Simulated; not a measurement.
# [NO2]+ (SMILES O=[N+]=O) at wB97X/STO-3G

Aim: the energy change on altering one bond length of [NO2]+ at wB97X/STO-3G, from 2 runs. 

The calculation is run with an electronic-structure code.

9 further runs of the same task are left out: 8 that didn't finish, 1 set aside as unsound or not needed.

**1. The molecule**

The species is [NO2]+ (3 atoms), meant as a singlet with charge +1. SMILES: `O=[N+]=O`. Geometry: relaxed at GFN2-xTB.

Bond lengths: O1–N2 1.091 Å, N2–O3 1.091 Å. Angles: O1–N2–O3 180.0°.

**2. The energy at wB97X/STO-3G**

File molecule.yaml:

```yaml
crystal:
  periodic: [false, false, false]
  atoms:
    - {symbol: O, position_ang: [-0.563200, 0.911190, -0.206000]}
    - {symbol: N, position_ang: [-0.000010, -0.000010, -0.000000]}
    - {symbol: O, position_ang: [0.563210, -0.911180, 0.206000]}
basis:
  gaussian:
    orbitals: STO-3G
total_charge: 1
hamiltonian:
  xc: {name: wB97X}
accuracy: high
```

Launch:

```
$ dft run molecule.yaml --threads 1 --pin off --max-ram 2610MiB --events-out events.jsonl --progress --plain --runs-dir runs
```

Standard output:

```text
Warning: RAYON_NUM_THREADS=1 ignored (pool sized by the plan → 1); use --threads N
Functional definition: wB97X
  name "wB97X"
  parameter omega = 0.3/bohr
  parameter cx = 0.157706
  parameter cx1 = 0.726479
  parameter cx2 = 1.04760
  parameter cx3 = -5.70635
  parameter cx4 = 13.2794
  parameter css1 = -4.33879
  parameter css2 = 18.2308
  parameter css3 = -31.7430
  parameter css4 = 17.2901
  parameter cos1 = 2.37031
  parameter cos2 = -11.3995
  parameter cos3 = 6.58405
  parameter cos4 = -3.78132
  exchange = spin_sum(e_x_unif_sr(omega)*poly(b97_u_x, 1 - cx, cx1, cx2, cx3, cx4)) + cx*exact_x_sr(omega)
      + exact_x_lr(omega)
  correlation = spin_sum(e_c_pw_same_spin*poly(b97_u_same, 1, css1, css2, css3, css4))
      + integral(e_c_pw_opposite_spin*poly(b97_u_opposite, 1, cos1, cos2, cos3, cos4))
251 factors; integrals over basis functions are off by at most 3.3e-8 eV
105 factors; integrals over basis functions are off by at most 7.3e-10 eV
mean field evaluation 1: about -5489.0357 eV, gradient 3.8e1 eV
mean field evaluation 2: about -5490.1663 eV, gradient 3.3e1 eV
mean field evaluation 4: about -5492.4463 eV, gradient 8.8e-2 eV
mean field evaluation 8: about -5492.4187 eV, gradient 3.2e-3 eV
mean field evaluation 16: about -5492.4187 eV, gradient 2.4e-8 eV
mean field -5492.41870569 eV, -201.8426645391 hartree, gradient 2.4e-8 eV, S^2 0.000000; 0 other end points of the search recorded, 0 dependent functions left out
reference -5492.41870514 eV, -201.8426645189 hartree; 11, 11 occupied and 4, 4 virtual orbitals, 251 factors
Total energy: -5492.41870514 eV, -201.8426645189 hartree
```

Wall time 2.1 s (1 thread of Arm Neoverse V2, shared host); peak memory 0.17 GiB.

**3. The distorted shape, same level**

File molecule.yaml:

```yaml
crystal:
  periodic: [false, false, false]
  atoms:
    - {symbol: O, position_ang: [-0.703980, 1.138961, -0.257494]}
    - {symbol: N, position_ang: [-0.000010, -0.000010, -0.000000]}
    - {symbol: O, position_ang: [0.563210, -0.911180, 0.206000]}
basis:
  gaussian: {orbitals: STO-3G}
accuracy: high
hamiltonian: {xc: {name: wB97X}}
total_charge: 1
```

Launch:

```
$ dft run molecule.yaml --threads 1 --pin off --max-ram 2610MiB --events-out events.jsonl --progress --plain --runs-dir runs
```

Standard output:

```text
Warning: RAYON_NUM_THREADS=1 ignored (pool sized by the plan → 1); use --threads N
[... 17 set-up lines as earlier in the session ...]
      + exact_x_lr(omega)
[... 1 set-up line as earlier in the session ...]
      + integral(e_c_pw_opposite_spin*poly(b97_u_opposite, 1, cos1, cos2, cos3, cos4))
249 factors; integrals over basis functions are off by at most 3.5e-8 eV
108 factors; integrals over basis functions are off by at most 9.8e-10 eV
mean field evaluation 1: about -5488.0378 eV, gradient 4.3e1 eV
mean field evaluation 2: about -5457.2897 eV, gradient 1.2e2 eV
mean field evaluation 4: about -5493.2297 eV, gradient 3.2e0 eV
mean field evaluation 8: about -5493.2163 eV, gradient 2.5e-1 eV
mean field evaluation 16: about -5493.2164 eV, gradient 2.7e-5 eV
mean field -5493.21644441 eV, -201.8719808961 hartree, gradient 5.4e-8 eV, S^2 0.000000; 0 other end points of the search recorded, 0 dependent functions left out
reference -5493.21644384 eV, -201.8719808753 hartree; 11, 11 occupied and 4, 4 virtual orbitals, 249 factors
Total energy: -5493.21644384 eV, -201.8719808753 hartree
```

It took 2.3 s on 1 thread of Arm Neoverse V2, shared host; peak memory 0.17 GiB.

**4. Outcome**

Level: wB97X/STO-3G.

| quantity | value |
| --- | --- |
| first shape: total energy | -201.84266 Eh |
| distorted shape: total energy | -201.87198 Eh |
| energy change with the O1–N2 bond stretched from 1.091 to 1.363 Å | -0.798 eV |

What this shows: With the O1–N2 bond stretched from 1.091 to 1.363 Å the energy falls by 0.80 eV (18.4 kcal/mol). The first shape isn't relaxed at this level, so the change isn't measured from a minimum. The minimal basis adds a large error of its own.
